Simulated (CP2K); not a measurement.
# [SiPH6]+ (SMILES [SiH3][PH3+]): a chain of runs

We compute a geometry optimisation (AM1), then molecular dynamics (AM1) of [SiPH6]+. 

Program for the calculation: CP2K 2026.2.

4 further runs of the same task are left out: 2 that didn't finish, 2 set aside as unsound or not needed.

### 1 Starting point

[SiPH6]+: 8 atoms, total charge +1, spin state singlet. As SMILES, `[SiH3][PH3+]`. Geometry: relaxed at GFN2-xTB. The run starts from this shape.

Bond lengths: Si1–P2 2.357 Å, Si1–H3 1.460 Å, Si1–H4 1.460 Å, Si1–H5 1.460 Å, P2–H6 1.378 Å, P2–H7 1.378 Å, P2–H8 1.378 Å. Some angles: Si1–P2–H6 118.1°, Si1–P2–H7 117.8°, Si1–P2–H8 118.3°, P2–Si1–H3 100.3°, P2–Si1–H4 100.4°, P2–Si1–H5 100.2°, H6–P2–H7 99.7°, H6–P2–H8 99.7°, H7–P2–H8 99.7°, H3–Si1–H4 116.9°.

### 2 A geometry optimisation at AM1 (run 1)

The input, job.inp:

```
&GLOBAL
  PROJECT job
  RUN_TYPE GEO_OPT
  PRINT_LEVEL LOW
&END

&FORCE_EVAL
  METHOD QUICKSTEP
  &DFT
    CHARGE 1
    # Quickstep
    &QS
      METHOD AM1
      EPS_DEFAULT 1.0E-10
      &SE
        &COULOMB
          CUTOFF [angstrom] 50
          RC_RANGE [angstrom] 0
        &END
        &EXCHANGE
          CUTOFF [angstrom] 50
          RC_RANGE [angstrom] 0
        &END
      &END
    &END
    &POISSON
      PERIODIC NONE
      POISSON_SOLVER ANALYTIC
    &END
    &SCF
      SCF_GUESS ATOMIC
      EPS_SCF 1.0E-07
      MAX_SCF 80
      &DIAGONALIZATION
        ALGORITHM STANDARD
      &END
      &MIXING
        METHOD DIRECT_P_MIXING
        ALPHA 0.4
      &END
    &END
    # extra output
    &PRINT
      &MOMENTS
        PERIODIC F
        REFERENCE COM
        MAX_MOMENT 1
      &END
      &MULLIKEN OFF
      &END
      &HIRSHFELD OFF
      &END
    &END
  &END
  &SUBSYS
    # box in angstrom
    &CELL
      ABC 11.6 11.5 12.1
      PERIODIC NONE
    &END
    &COORD
      Si    -0.470960     0.566370    -1.099950
      P      0.365010    -0.443380     0.859200
      H     -0.094330    -0.437370    -2.091670
      H     -1.888550     0.663780    -0.763060
      H      0.295360     1.809660    -1.096990
      H      0.210770     0.229090     2.051630
      H      1.715080    -0.712290     0.918170
      H     -0.132380    -1.675860     1.222670
    &END
    &TOPOLOGY
      &CENTER_COORDINATES
      &END
    &END
  &END
&END

&MOTION
  &GEO_OPT
    OPTIMIZER LBFGS
    MAX_ITER 100
    MAX_FORCE 4.5E-04
    RMS_FORCE 3.0E-04
  &END
  # extra output
  &PRINT
    &TRAJECTORY
      &EACH
        GEO_OPT 1
      &END
    &END
    &FORCES ON
      &EACH
        GEO_OPT 1
      &END
    &END
    &RESTART OFF
    &END
    &RESTART_HISTORY OFF
    &END
  &END
&END
```

Run with:

```
$ OMP_NUM_THREADS=1 cp2k.psmp job.inp > job.out
```

Output:

```text
CP2K| version string:                                       CP2K version 2026.2
[...]
 GLOBAL| Method name                                                        CP2K
[...]
 GLOBAL| Run type                                                        GEO_OPT
[...]
                             - Atoms:                                          8
[...]
                             - Spherical basis functions:                     14
[...]
 Number of electrons:                                                         14
[...]
     1 P_Mix/Diag. 0.40E+00    0.0     0.91410433        -7.6050052355 -7.61E+00
[...]
  *** SCF run converged in    19 steps ***
[...]
 ENERGY| Total FORCE_EVAL ( QS ) energy [hartree]            -10.467218116489056
[...]
 OPT| Step number                                                              1
[...]
 OPT| Total energy [hartree]                                      -10.4683364834
[...]
 OPT| Step number                                                              3
[...]
 OPT| Total energy [hartree]                                      -10.4684839802
[...]
 OPT| Step number                                                              4
[...]
 OPT| Total energy [hartree]                                      -10.4684881494
[...]
 ***                    GEOMETRY OPTIMIZATION COMPLETED                      ***
[...]
    16 DIIS/Diag.  0.38E-07    0.0     0.00000004       -10.4684881494 -3.38E-14
  *** SCF run converged in    16 steps ***
  Core-core repulsion energy [eV]:                            507.98583487003833
  Core Hamiltonian energy [eV]:                              -391.41499368757314
  Two-electron integral energy [eV]:                         -802.86578122586775
  Electronic energy [eV]:                                    -792.84788430050708
  Total energy [eV]:                                         -284.86204943046869
  Atomic reference energy [eV]:                               293.35053776427714
  Heat of formation [kcal/mol]:                               195.74920675147916
[...]
 SE_DIPOLE| Moment [Debye]         -0.38203175       0.45417680      -0.88506413
 SE_DIPOLE| Derivative [a.u.]       0.00000000       0.00000000       0.00000000
 ENERGY| Total FORCE_EVAL ( QS ) energy [hartree]            -10.468488149375549
[...]
```

It took 0.69 s on 1 thread of Arm Neoverse N1, shared host; peak memory 0.14 GiB.

Step by step:

```csv
step,energy from the first frame kept (eV),largest force (eV/Å)
1,0.0000,0.2156
2,-0.0034,0.1369
3,-0.0040,0.0302
4,-0.0041,0.0158
5,-0.0041,0.0158
```

After the run. Bond lengths: Si1–P2 2.428 Å, Si1–H3 1.444 Å, Si1–H4 1.444 Å, Si1–H5 1.444 Å, P2–H6 1.384 Å, P2–H7 1.384 Å, P2–H8 1.385 Å. Some angles: Si1–P2–H6 116.7°, Si1–P2–H7 116.5°, Si1–P2–H8 117.0°, P2–Si1–H3 98.5°, P2–Si1–H4 98.7°, P2–Si1–H5 98.4°, H6–P2–H7 101.3°, H6–P2–H8 101.3°, H7–P2–H8 101.3°, H3–Si1–H4 117.9°.

### 3 A short trajectory at AM1 (LANGEVIN dynamics) (run 2)

The input, calc.inp:

```
&GLOBAL
 PROJECT_NAME calc
 RUN_TYPE MD
 PRINT_LEVEL LOW
 SEED 5152
&END
&FORCE_EVAL
 METHOD QS
 &DFT
  CHARGE 1
  &QS
   METHOD AM1
   EPS_DEFAULT 1.0E-10
   &SE
    &COULOMB
     CUTOFF [angstrom] 50
     RC_RANGE [angstrom] 0
    &END
    &EXCHANGE
     CUTOFF [angstrom] 50
     RC_RANGE [angstrom] 0
    &END
   &END
  &END
  &POISSON
   PERIODIC NONE
   POISSON_SOLVER ANALYTIC
  &END
  &SCF
   SCF_GUESS ATOMIC
   EPS_SCF 1.0E-07
   MAX_SCF 80
   &DIAGONALIZATION
    ALGORITHM STANDARD
   &END
   &MIXING
    METHOD DIRECT_P_MIXING
    ALPHA 0.4
   &END
  &END
  &PRINT
   &MOMENTS
    PERIODIC F
    REFERENCE COM
    MAX_MOMENT 1
   &END
   &MULLIKEN OFF
   &END
   &HIRSHFELD OFF
   &END
  &END
 &END
 &SUBSYS
  &CELL
   ABC 11.6 11.5 12.1
   PERIODIC NONE
  &END
  &COORD
   Si     5.400437     6.268007     4.934032
   P      6.262064     5.228234     6.951875
   H      5.790417     5.250919     3.985652
   H      4.006945     6.345633     5.305978
   H      6.177942     7.484464     4.974642
   H      6.091751     5.927347     8.134590
   H      7.621721     4.969755     6.982381
   H      5.742603     3.990441     7.291011
  &END
  &TOPOLOGY
   &CENTER_COORDINATES
   &END
  &END
 &END
&END
&MOTION
 &MD
  ENSEMBLE LANGEVIN
  STEPS 50
  TIMESTEP 0.5
  TEMPERATURE 500
  &LANGEVIN
   GAMMA 0.01
  &END
 &END
 &PRINT
  &TRAJECTORY
   &EACH
    MD 1
   &END
  &END
  &FORCES ON
   &EACH
    MD 1
   &END
  &END
  &RESTART OFF
  &END
  &RESTART_HISTORY OFF
  &END
 &END
&END
```

Run with:

```
$ OMP_NUM_THREADS=1 cp2k.psmp -i calc.inp -o calc.out
```

Output:

```text
CP2K| version string:                                       CP2K version 2026.2
[...]
 GLOBAL| Method name                                                        CP2K
[...]
 GLOBAL| Run type                                                             MD
[...]
                             - Atoms:                                          8
[...]
                             - Spherical basis functions:                     14
[...]
 Number of electrons:                                                         14
[...]
     1 P_Mix/Diag. 0.40E+00    0.0     0.91542366        -7.6084967122 -7.61E+00
[...]
  *** SCF run converged in    19 steps ***
[...]
 ENERGY| Total FORCE_EVAL ( QS ) energy [hartree]            -10.468488149393972
[...]
 MD| Step number                                                               1
[...]
    14 DIIS/Diag.  0.67E-07    0.0     0.00000007       -10.4517563593 -4.62E-14
  *** SCF run converged in    14 steps ***
  Core-core repulsion energy [eV]:                            517.29732430430693
  Core Hamiltonian energy [eV]:                              -392.75710922444910
  Two-electron integral energy [eV]:                         -817.89393869730998
  Electronic energy [eV]:                                    -801.70407857310408
  Total energy [eV]:                                         -284.40675426879716
  Atomic reference energy [eV]:                               293.35053776427714
  Heat of formation [kcal/mol]:                               206.24856343670029
[...]
 SE_DIPOLE| Moment [Debye]         -0.20507082       0.42249684      -1.30157265
 SE_DIPOLE| Derivative [a.u.]      -0.00023697      -0.00035297      -0.00006832
 ENERGY| Total FORCE_EVAL ( QS ) energy [hartree]            -10.451756359325058
[...]
 MD| Temperature [K]                             236.892549           428.495705
[...]
```

It took 2.1 s on 1 thread of Arm Neoverse N1, shared host; peak memory 0.14 GiB.

Step by step:

```csv
step,potential energy change (eV),largest force (eV/Å),temperature (K)
0,0.0000,0.0158,500
3,0.0227,0.7373,477
6,0.0685,1.3120,491
9,0.1061,1.5534,433
12,0.1250,1.3699,472
15,0.1371,0.9891,517
18,0.1633,0.7859,582
21,0.2183,1.2382,525
24,0.2663,1.7059,440
27,0.2881,1.8586,423
30,0.2839,1.5495,508
33,0.3180,1.6816,459
36,0.3775,2.2093,334
39,0.4123,2.4279,347
42,0.4181,2.1597,346
45,0.4203,1.7570,287
48,0.4401,1.7773,276
50,0.4553,1.7737,237
```

### 4 Summary of results

```
                                      quantity           value
           run 1, AM1: total energy at the end    -10.46849 Eh
                 run 1, AM1: heat of formation  195.7 kcal/mol
run 2, AM1: potential energy of the last frame    -10.45176 Eh
```

**Reading.** The optimisation (run 1, AM1) took 4 steps. The run spans only 25 fs, so it is not equilibrated: the temperature averages 371 K over its second half, against 500 K at the start, as kinetic energy flows into the vibrations of a start near a minimum.
